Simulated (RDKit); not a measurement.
**C3H7P (SMILES C=CPC): levels of theory compared**

Aim: a comparison of 3 runs (MMFF94, UFF, extended Hückel) of C3H7P. The job is set up through a Python script.

The results are computed with RDKit 2026.09.1.

1 further run of the same task is left out (set aside as unsound or not needed).

### 1 The molecule

C3H7P: 11 atoms, total charge 0, spin state singlet. SMILES: `C=CPC`. The coordinates come from a GFN2-xTB relaxation. This is one conformer, not always the lowest.

Bond lengths: C1–C2 1.324 Å, C2–P3 1.817 Å, P3–C4 1.851 Å, C1–H5 1.077 Å, C1–H6 1.078 Å, C2–H7 1.084 Å, P3–H8 1.403 Å, C4–H9 1.089 Å, C4–H10 1.089 Å, C4–H11 1.089 Å. Some angles: C1–C2–P3 126.5°, C2–P3–C4 101.2°, C1–C2–H7 120.3°, P3–C2–H7 113.0°, C2–C1–H5 122.3°, C2–C1–H6 121.7°, C2–P3–H8 93.9°, C4–P3–H8 95.9°, P3–C4–H9 111.3°, P3–C4–H10 108.4°.

### 2 A single-point energy at MMFF94 (run 1)

Input file mol.xyz:

```xyz
11

C     -0.934300     1.422310    -0.099040
C     -0.547420     0.698480     0.939260
P     -0.038440    -1.045900     0.910950
C      0.682070    -1.181830    -0.788510
H     -0.925840     1.036910    -1.105090
H     -1.275790     2.438800     0.014880
H     -0.599210     1.109190     1.940980
H      1.179150    -0.801680     1.563730
H      1.285410    -0.309490    -1.033270
H      1.297090    -2.079080    -0.829270
H     -0.122720    -1.287710    -1.514630
```

Input file job.py:

```python
# MMFF94 energy with RDKit
import json
import numpy as np
from rdkit import Chem
from rdkit.Chem import AllChem
from rdkit.Chem import rdDetermineBonds

molecule = Chem.MolFromXYZFile("mol.xyz")
rdDetermineBonds.DetermineBonds(molecule, charge=0)
print("perceived SMILES:", Chem.MolToSmiles(Chem.RemoveHs(molecule)))
symbols = [a.GetSymbol() for a in molecule.GetAtoms()]
start = molecule.GetConformer().GetPositions().copy()

props = AllChem.MMFFGetMoleculeProperties(molecule, mmffVariant="MMFF94")
ff = AllChem.MMFFGetMoleculeForceField(molecule, props)
e = ff.CalcEnergy()
g = np.array(ff.CalcGrad()).reshape(-1, 3)
print(f"MMFF94 energy {e:.5f} kcal/mol, gradient norm {np.linalg.norm(g):.4f} kcal/mol/angstrom")
print("atom  type  charge   gradient")
for i, a in enumerate(symbols):
    print(f"{a:<2}{i + 1:<3} {props.GetMMFFAtomType(i):4d} {props.GetMMFFPartialCharge(i):8.4f}  " + " ".join(f"{c:9.4f}" for c in g[i]))
names = ["Bond", "Angle", "StretchBend", "Oop", "Torsion", "VdW", "Ele"]
terms = []
for name in names:
    for other in names:
        getattr(props, f"SetMMFF{other}Term")(other == name)
    terms.append(AllChem.MMFFGetMoleculeForceField(molecule, props).CalcEnergy())
    print(f"{name:<12} {terms[-1]:11.5f} kcal/mol")
json.dump(dict(symbols=symbols, start=start.tolist(), energy=e, gradient=g.tolist(), charges_other=[props.GetMMFFPartialCharge(i) for i in range(len(symbols))], atom_types=[str(props.GetMMFFAtomType(i)) for i in range(len(symbols))], energy_term_names=names, energy_terms=terms), open("results.json", "w"))
```

Started as:

```console
$ python job.py
```

Standard output:

```text
perceived SMILES: C=CPC
MMFF94 energy 10.55979 kcal/mol, gradient norm 37.6543 kcal/mol/angstrom
atom  type  charge   gradient
C 1      2  -0.3000     0.4634   -2.6966   10.9177
C 2      2  -0.1430     8.1279    3.5063  -22.4038
P 3     26  -0.2699    -7.6906    3.2294   14.2892
C 4      1   0.1669     6.5597    3.9519   -8.2429
H 5      5   0.1500     1.9135    1.8265    5.2740
H 6      5   0.1500     0.8053   -5.0939   -3.0048
H 7      5   0.1500     0.5774  -10.5433    1.1821
H 8     71   0.0960    -4.6161    5.3471   -5.2493
H 9      5   0.0000    -3.7560   -0.5882    1.7937
H 10     5   0.0000    -3.4857    1.5440    1.9233
H 11     5   0.0000     1.1013   -0.4832    3.5208
Bond             0.26848 kcal/mol
Angle            2.66462 kcal/mol
StretchBend     -0.09633 kcal/mol
Oop              0.02807 kcal/mol
Torsion          3.01037 kcal/mol
VdW              2.26575 kcal/mol
Ele              2.41883 kcal/mol
```

Run time: 0.16 s. Hardware: 1 thread of AMD EPYC 9R14 (Zen 4), shared host.

### 3 The energy at UFF (run 2)

mol.xyz is that of step 2.

Input file ff.py:

```python
import json
import numpy as np
from rdkit import Chem
from rdkit.Chem import AllChem
from rdkit.Chem import rdDetermineBonds

mol = Chem.MolFromXYZFile("mol.xyz")
rdDetermineBonds.DetermineBonds(mol, charge=0)
print("perceived SMILES:", Chem.MolToSmiles(Chem.RemoveHs(mol)))
symbols = [a.GetSymbol() for a in mol.GetAtoms()]
start = mol.GetConformer().GetPositions().copy()

ff = AllChem.UFFGetMoleculeForceField(mol)
e = ff.CalcEnergy()
g = np.array(ff.CalcGrad()).reshape(-1, 3)
print(f"UFF energy {e:.5f} kcal/mol, gradient norm {np.linalg.norm(g):.4f} kcal/mol/angstrom")
json.dump(dict(symbols=symbols, start=start.tolist(), energy=e, gradient=g.tolist()), open("results.json", "w"))
```

Started as:

```console
$ python ff.py
```

Standard output:

```text
perceived SMILES: C=CPC
UFF energy 7.07939 kcal/mol, gradient norm 62.4975 kcal/mol/angstrom
```

It took 0.14 s on 1 thread of AMD EPYC 9R14 (Zen 4), shared host.

### 4 Energy and one-electron properties at extended Hückel (run 3)

mol.xyz is that of step 3.

Input file job.py:

```python
# eht eht with RDKit
import json
import numpy as np
from rdkit import Chem
from rdkit.Chem import AllChem
from rdkit.Chem import rdDetermineBonds
from rdkit.Chem import rdEHTTools

m = Chem.MolFromXYZFile("mol.xyz")
symbols = [a.GetSymbol() for a in m.GetAtoms()]
start = m.GetConformer().GetPositions().copy()

ok, res = rdEHTTools.RunMol(m, keepOverlapAndHamiltonianMatrices=True)
if not ok:
    raise RuntimeError("the extended Hueckel run failed")
eps = np.array(res.GetOrbitalEnergies())
nel = res.numElectrons
homo = (nel + 1) // 2 - 1
print(f"{res.numOrbitals} orbitals, {nel} valence electrons, sum of one-electron energies {res.totalEnergy:.4f} eV")
for i in range(max(0, homo - 5), min(len(eps), homo + 4)):
    print(f"{i + 1:4d} {eps[i]:10.4f} eV", "(HOMO)" if i == homo else "(LUMO)" if i == homo + 1 else "")
q = np.array(res.GetAtomicCharges())
print("Mulliken charges:", " ".join(f"{a}{i + 1}={c:+.3f}" for i, (a, c) in enumerate(zip(symbols, q))))
op = res.GetReducedOverlapPopulationMatrix()
pairs = [(k, i, op[i * (i + 1) // 2 + k]) for i in range(len(symbols)) for k in range(i) if abs(op[i * (i + 1) // 2 + k]) > 0.1]
print("reduced overlap populations above 0.1")
for k, i, p in pairs:
    print(f"  {symbols[k]}{k + 1}-{symbols[i]}{i + 1} {p:7.3f}")
json.dump(dict(symbols=symbols, start=start.tolist(), energy=res.totalEnergy * 23.060548, homo=eps[homo], lumo=eps[homo + 1] if homo + 1 < len(eps) else None, orbital_energies=eps.round(4).tolist(), charges_mulliken=q.tolist(), bond_orders=[[k + 1, i + 1, round(p, 4)] for k, i, p in pairs], nel=nel), open("results.json", "w"))
```

Started as:

```console
$ python job.py
```

Standard output:

```text
23 orbitals, 24 valence electrons, sum of one-electron energies -423.9812 eV
   7   -15.4565 eV
   8   -15.1337 eV
   9   -14.7366 eV
  10   -13.9434 eV
  11   -13.4425 eV
  12   -12.3075 eV (HOMO)
  13    -7.7057 eV (LUMO)
  14     2.6461 eV
  15     3.2816 eV
Mulliken charges: C1=-0.263 C2=-0.010 P3=+0.147 C4=-0.158 H5=+0.038 H6=+0.034 H7=+0.052 H8=+0.045 H9=+0.027 H10=+0.045 H11=+0.043
reduced overlap populations above 0.1
  C1-C2   1.284
  C1-P3  -0.136
  C2-P3   0.828
  P3-C4   0.727
  C1-H5   0.805
  C1-H6   0.794
  C2-H7   0.784
  P3-H8   0.779
  P3-H9  -0.102
  C4-H9   0.795
  C4-H10   0.778
  C4-H11   0.780
```

Run time: 0.16 s. Hardware: 1 thread of AMD EPYC 9R14 (Zen 4), shared host.

Atomic charges (e):

| atom | Mulliken |
| --- | --- |
| C1 | -0.263 |
| C2 | -0.010 |
| P3 | +0.147 |
| C4 | -0.158 |
| H5 | +0.038 |
| H6 | +0.034 |
| H7 | +0.052 |
| H8 | +0.045 |
| H9 | +0.027 |
| H10 | +0.045 |
| H11 | +0.043 |

### 5 Overview of the runs

| run | level | task | energy (Eh) | largest force (eV/Å) | wall time |
| --- | --- | --- | --- | --- | --- |
| 1 | MMFF94 | energy | 0.016828 | 1.045 | 0.16 s |
| 2 | UFF | energy | 0.011282 | 1.629 | 0.14 s |
| 3 | extended Hückel | properties | -15.581021 | – | 0.16 s |

### 6 Outcome

```
                      quantity         value
run 3: sum of orbital energies  -15.58102 Eh
            run 3: HOMO energy     -12.31 eV
            run 3: LUMO energy      -7.71 eV
          run 3: HOMO–LUMO gap       4.60 eV
```

In words: Force-field and semi-empirical energies have zeros of their own, so their totals don't compare. All runs together took 0.46 s, the longest 0.16 s.
